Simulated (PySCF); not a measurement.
acetone (C3H6O), SMILES CC(C)=O. Atoms are numbered in the order given.

```xyz
10

C     -1.2889     0.0010    -0.6140
C      0.0000     0.0000     0.1882
C      1.2889    -0.0010    -0.6140
O      0.0000     0.0000     1.3983
H     -1.3099     0.8529    -1.3138
H     -1.3550    -0.9150    -1.2249
H     -2.1499     0.0533     0.0649
H      2.1499    -0.0533     0.0649
H      1.3550     0.9150    -1.2249
H      1.3099    -0.8529    -1.3138
```

The structure is a stationary point at B3LYP-D3(BJ)/def2-SVP.

Two levels are set side by side: PBE/pcSseg-1 (PySCF) and PBE0/pcSseg-1 (PySCF). GIAO shifts against H2O (¹⁷O), TMS (¹H), TMS (¹³C) at the same level; non-relativistic, no solvent, atoms listed together averaged. Differences are taken from unrounded values.

```json
[
 {"quantity": "δ(¹³C) of C1, C3 (ppm)", "PBE": "33.8"},
 {"quantity": "δ(¹³C) of C2 (ppm)", "PBE": "207.0"},
 {"quantity": "δ(¹⁷O) of O4 (ppm)", "PBE": "703.4"}
]
```

Q: These are the PBE values. What does PBE0 give? (The exact figures need the calculation; the answer reports its results.)

A: 
```json
[
 {"quantity": "δ(¹³C) of C1, C3 (ppm)", "PBE0": "33.7", "PBE minus PBE0": "0.0"},
 {"quantity": "δ(¹³C) of C2 (ppm)", "PBE0": "209.2", "PBE minus PBE0": "-2.2"},
 {"quantity": "δ(¹⁷O) of O4 (ppm)", "PBE0": "710.0", "PBE minus PBE0": "-6.7"}
]
```

Here PBE gives about what the other level gives.

Rough cost on one machine, each run with all the roots and properties that it gave: PBE0 against PBE within a factor of 2.
